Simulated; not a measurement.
One elementary step

Start structure (CH7BO, closed shell), relaxed at PBE0-D4/def2-TZVP:

B1  (-1.032, -0.101, -1.246)
O2  (-0.031, 0.078, -0.373)
C3  (0.414, -0.951, 0.489)
H4  (-1.329, 0.837, -1.927)
H5  (-1.587, -1.165, -1.319)
H6  (0.841, 2.225, 0.858)
H7  (1.106, 2.705, 1.366)
H8  (1.468, -1.151, 0.284)
H9  (0.317, -0.611, 1.521)
H10  (-0.167, -1.866, 0.346)
(Å)

The step: CH₅BO ([BH2][O][CH3]) + H₂ → CH₄O ([CH3][OH]) + BH₃ (still joined by a long B–O bond); bonds formed: B1–H7, O2–H6; bonds broken: H6–H7; bonds weakened to dative contacts: B1–O2. Basis: def2-TZVPP and def2-QZVPP; cores frozen in the correlated methods. Extrapolation: Hartree–Fock as exp(−7.88 √X), correlation as X^−2.97. Energies below are by CCSD(T) at an estimated basis limit (MP2 extrapolated from triple and quadruple zeta, plus CCSD(T) − MP2 in triple zeta).

(1) What are the electronic barrier and the energy of the step, from the start structure to the end structure? (An estimate is asked for; the value comes from the calculation.)

The T1 diagnostic stays at or below 0.015.

## Answers

(1) By the calculation: Barrier 1.734 eV; step energy 0.593 eV (uphill); reverse barrier, their difference, 1.141 eV. Barrier and step energy count from the start structure, the reverse barrier from the end structure.

The saddle point: One imaginary mode of 1332i cm⁻¹.
```json
{"pair": "B1–H7", "start (Å)": "4.39", "saddle (Å)": "1.34", "end (Å)": "1.21"}
{"pair": "O2–H6", "start (Å)": "2.62", "saddle (Å)": "1.27", "end (Å)": "0.96"}
{"pair": "B1–O2", "start (Å)": "1.34", "saddle (Å)": "1.56", "end (Å)": "1.64"}
{"pair": "H6–H7", "start (Å)": "0.75", "saddle (Å)": "1.02", "end (Å)": "2.52"}
```

Zero-point energy (harmonic, PBE0-D4): ZPE is 2.053 eV at the start and 2.169 eV at the saddle, so the barrier goes from 1.734 to 1.850 eV.

Labels in which every atom is bracketed show which atoms are joined, not bond orders.

For scale, one of the runs: CCSD(T)/def2-TZVPP, 191 basis functions, launched by `dft run in.yaml --threads 2 --pin off --events-out ev --progress --plain --max-ram 4352MiB`. Hardware: 2 CPU threads of an AMD EPYC 9R45, shared host. Wall time 19 s; peak host memory 2.2 GiB.
